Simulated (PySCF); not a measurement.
**One shape, several levels: C6H14 (3-methylpentane)**

We compute a comparison of 6 runs (B3LYP/6-31G*, CAM-B3LYP/6-31G*, M06-2X/6-31G*, M06-L/6-31G*, TPSS/6-31G*, wB97X/6-31G*) of C6H14 (3-methylpentane). The job is set up through a Python script.

The calculation is run with PySCF 2.14.0.

### 1 Starting point

The species is C6H14 (20 atoms), meant as a singlet with charge 0. SMILES: `CCC(C)CC`. The coordinates come from a GFN2-xTB relaxation. This is one conformer, not always the lowest.

Some bond lengths: C1–C2 1.525 Å, C2–C3 1.537 Å, C3–C4 1.528 Å, C3–C5 1.533 Å, C5–C6 1.525 Å, C1–H7 1.086 Å, C1–H8 1.088 Å, C1–H9 1.086 Å, C2–H10 1.093 Å, C2–H11 1.093 Å, C3–H12 1.097 Å, C4–H13 1.087 Å, C4–H14 1.088 Å, C4–H15 1.087 Å, C5–H16 1.091 Å, C5–H17 1.093 Å. Some angles: C1–C2–C3 114.9°, C2–C3–C4 111.4°, C2–C3–C5 111.5°, C4–C3–C5 111.6°, C3–C5–C6 113.1°, C1–C2–H10 108.8°, C1–C2–H11 108.7°, C3–C2–H10 108.5°, C3–C2–H11 108.4°, C2–C1–H7 111.0°.

### 2 The energy at B3LYP/6-31G(d) (spherical functions) (run 1)

File start.xyz:

```xyz
20

C      1.134630     1.078420    -1.653510
C      1.468690     0.567070    -0.256690
C      0.375780    -0.294290     0.395080
C      0.120800    -1.570300    -0.405200
C     -0.915150     0.504410     0.609380
C     -1.884870    -0.174520     1.570070
H      0.246930     1.704680    -1.637680
H      1.961670     1.673430    -2.035070
H      0.967580     0.253970    -2.340840
H      1.669090     1.423180     0.392910
H      2.387320    -0.023020    -0.309220
H      0.754630    -0.586310     1.382750
H     -0.490860    -2.265100     0.164350
H      1.061270    -2.064180    -0.640640
H     -0.395580    -1.347320    -1.335360
H     -1.414050     0.656450    -0.349240
H     -0.656330     1.487510     1.010680
H     -2.238030    -1.119900     1.166940
H     -1.404010    -0.366440     2.527010
H     -2.749520     0.462260     1.744300
```

File run.py:

```python
from pyscf import gto, dft

mol = gto.M(
    atom='start.xyz',
    spin=0,
    basis='6-31g*',
    verbose=3,
    max_memory=1860,
)

myscf = dft.RKS(mol, xc='b3lyp')
myscf.grids.level = 5
myscf.conv_tol = 1e-10
myscf.kernel()
if not myscf.converged:
    myscf = myscf.newton().run(myscf.mo_coeff, myscf.mo_occ)

energy = myscf.e_tot
print('E(%s) = %.9f' % ('B3LYP', energy))
```

The run is started by

```sh
$ OMP_NUM_THREADS=1 python run.py
```

Log:

```text
converged SCF energy = -237.076134345271
E(B3LYP) = -237.076134345
```

It took 48 s on 1 thread of Intel Xeon at 2.70GHz, shared host; peak memory 0.63 GiB.

### 3 The energy at CAM-B3LYP/6-31G(d) (spherical functions) (run 2)

File geometry.xyz:

```xyz
20
C6H14
C      1.134630     1.078420    -1.653510
C      1.468690     0.567070    -0.256690
C      0.375780    -0.294290     0.395080
C      0.120800    -1.570300    -0.405200
C     -0.915150     0.504410     0.609380
C     -1.884870    -0.174520     1.570070
H      0.246930     1.704680    -1.637680
H      1.961670     1.673430    -2.035070
H      0.967580     0.253970    -2.340840
H      1.669090     1.423180     0.392910
H      2.387320    -0.023020    -0.309220
H      0.754630    -0.586310     1.382750
H     -0.490860    -2.265100     0.164350
H      1.061270    -2.064180    -0.640640
H     -0.395580    -1.347320    -1.335360
H     -1.414050     0.656450    -0.349240
H     -0.656330     1.487510     1.010680
H     -2.238030    -1.119900     1.166940
H     -1.404010    -0.366440     2.527010
H     -2.749520     0.462260     1.744300
```

File calc.py:

```python
from pyscf import gto, dft

mol = gto.M(
    atom='geometry.xyz',
    max_memory=1860,
    charge=0,
    basis='6-31g*',
    verbose=3,
)

mf = dft.RKS(mol)
mf.xc = 'cam-b3lyp'
mf.grids.level = 5
mf.conv_tol = 1e-10
mf.kernel()
if not mf.converged:
    mf = mf.newton().run(mf.mo_coeff, mf.mo_occ)

energy = mf.e_tot
print('E = %.10f Eh' % energy)
```

The run is started by

```sh
$ OMP_NUM_THREADS=1 python calc.py
```

Log:

```text
converged SCF energy = -236.918119481086
E = -236.9181194811 Eh
```

It took 78 s on 1 thread of Intel Xeon at 2.70GHz, shared host; peak memory 0.63 GiB.

Runs 3 to 5 aren't shown in full; the table further down has their settings and results.

### 4 A single-point energy at wB97X/6-31G(d) (spherical functions) (run 6)

File calc.py:

```python
# CCC(C)CC
from pyscf import gto, dft

mol = gto.M(
    atom='''
C      2.144140     2.037918    -3.124681
C      2.775422     1.071607    -0.485074
C      0.710121    -0.556128     0.746593
C      0.228279    -2.967437    -0.765717
C     -1.729383     0.953197     1.151561
C     -3.561888    -0.329795     2.967002
H      0.466630     3.221378    -3.094767
H      3.707019     3.162324    -3.845725
H      1.828461     0.479934    -4.423547
H      3.154123     2.689420     0.742492
H      4.511381    -0.043501    -0.584341
H      1.426044    -1.107965     2.613019
H     -0.927591    -4.280419     0.310576
H      2.005510    -3.900735    -1.210634
H     -0.747538    -2.546066    -2.523465
H     -2.672167     1.240511    -0.659968
H     -1.240284     2.810987     1.909908
H     -4.229264    -2.116304     2.205197
H     -2.653194    -0.692471     4.775357
H     -5.195840     0.873545     3.296249
''',
    unit='bohr',
    max_memory=1860,
    charge=0,
    basis='6-31g*',
    verbose=3,
)

calc0 = dft.RKS(mol)
calc0.xc = 'wb97x'
calc0.conv_tol = 1e-10
calc0.grids.level = 5
calc0.kernel()
if not calc0.converged:
    calc0 = calc0.newton().run(calc0.mo_coeff, calc0.mo_occ)

etot = calc0.e_tot
print('E = %.10f Eh' % etot)
```

The run is started by

```sh
$ OMP_NUM_THREADS=1 python calc.py
```

Log:

```text
converged SCF energy = -237.014083793401
E = -237.0140837934 Eh
```

It took 73 s on 1 thread of Intel Xeon at 2.70GHz, shared host; peak memory 0.63 GiB.

### 5 The series

| run | level | energy (Eh) | dipole moment (D) | HOMO energy (eV) | LUMO energy (eV) | wall time |
| --- | --- | --- | --- | --- | --- | --- |
| 1 | B3LYP/6-31G* (spherical functions) | -237.076134 | 0.05 | -8.16 | 2.32 | 48 s |
| 2 | CAM-B3LYP/6-31G* (spherical functions) | -236.918119 | 0.05 | -9.79 | 3.64 | 78 s |
| 3 | M06-2X/6-31G* (spherical functions) | -236.939428 | 0.06 | -9.70 | 3.37 | 73 s |
| 4 | M06-L/6-31G* (spherical functions) | -237.028270 | 0.08 | -7.39 | 2.25 | 78 s |
| 5 | TPSS/6-31G* (spherical functions) | -237.112498 | 0.06 | -7.11 | 2.01 | 79 s |
| 6 | wB97X/6-31G* (spherical functions) | -237.014084 | 0.06 | -10.84 | 4.74 | 73 s |

### 6 What came out

```
            quantity          value
 run 6: total energy  -237.01408 Eh
run 6: dipole moment         0.06 D
  run 6: HOMO energy      -10.84 eV
  run 6: LUMO energy        4.74 eV
run 6: HOMO–LUMO gap       15.59 eV
```

**Reading.** The dipole moment (its size) runs from 0.05 D (B3LYP/6-31G*) to 0.08 D (M06-L/6-31G*). The HOMO–LUMO gap runs from 9.13 eV (TPSS/6-31G*) to 15.59 eV (wB97X/6-31G*). Totals of different functionals can't be ranked against each other. All runs together took 7.2 min, the longest 79 s.
